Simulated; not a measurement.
## How the smallest direct gap on the k points sampled of 2H MoSe₂ moves with the method

No measured value is used here.

| level (code) | value (eV) |
|---|---|
| LDA+SOC | 1.38 |
| BLYP | 1.43 |
| PBEsol+SOC | 1.39 |
| RPBE | 1.44 |
| PBE0 | (withheld) |

Task: Fill in the missing entries.

Result: 
- PBE0, value (eV): 2.52

At these levels the smallest gap is indirect and lower: LDA+SOC 0.76, BLYP 0.84, PBEsol+SOC 0.78, RPBE 0.86, PBE0 1.97 eV. Computed values are for a static lattice. Levels without +SOC have no spin–orbit coupling; where heavier elements are present it shifts gaps, mostly down, and can invert bands. The crystal itself was run without spin with BLYP, RPBE, PBE0; a magnetic state was not tried in these runs. Values are at the measured cell. Cutoffs and k meshes differ between the levels. The program's density-functional and Hartree–Fock values are scalar-relativistic unless marked +SOC, with PAW data made under PBE.
